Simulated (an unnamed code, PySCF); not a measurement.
CHF3, SMILES FC(F)F. Atoms are numbered in the order given.

```xyz
5

F      1.0877    -0.6280    -0.1266
C      0.0000     0.0000     0.3413
F     -1.0877    -0.6280    -0.1266
F      0.0000     1.2559    -0.1266
H      0.0000     0.0000     1.4315
```

Geometry optimised at B3LYP-D3(BJ)/def2-TZVP.

Two levels are set side by side: PBE-D3(BJ)/def2-TZVP (unnamed code) and B3LYP-D3(BJ)/def2-TZVP (unnamed code). Each level has its own optimised geometry; the coordinates shown are those of the second. Frequencies come from the Hessian of PySCF at each geometry. Differences are taken from unrounded values.

| quantity | B3LYP-D3(BJ) |
|---|---|
| mean bond length (Å) | 1.278 |
| bond F1–C2 (Å) | 1.340 |
| bond C2–F3 (Å) | 1.340 |
| bond C2–F4 (Å) | 1.340 |
| bond C2–H5 (Å) | 1.090 |
| highest harmonic wavenumber (cm⁻¹) | 3122 |
| mean harmonic wavenumber (cm⁻¹) | 1223 |
| zero-point energy (kcal/mol) | 15.73 |

Task: What does PBE-D3(BJ) give, and how far is it from B3LYP-D3(BJ)? (The exact figures need the calculation; the answer reports its results.)

Result: 
```tsv
quantity	PBE-D3(BJ)	PBE-D3(BJ) minus B3LYP-D3(BJ)
mean bond length (Å)	1.288	0.010
bond F1–C2 (Å)	1.351	0.010
bond C2–F3 (Å)	1.351	0.010
bond C2–F4 (Å)	1.351	0.010
bond C2–H5 (Å)	1.101	0.011
highest harmonic wavenumber (cm⁻¹)	3031	-91
mean harmonic wavenumber (cm⁻¹)	1177	-45
zero-point energy (kcal/mol)	15.15	-0.58
```

GGA bonds tend to be longer and softer than those of functionals with exact exchange. Differences between two approximate levels are no errors against the true value.
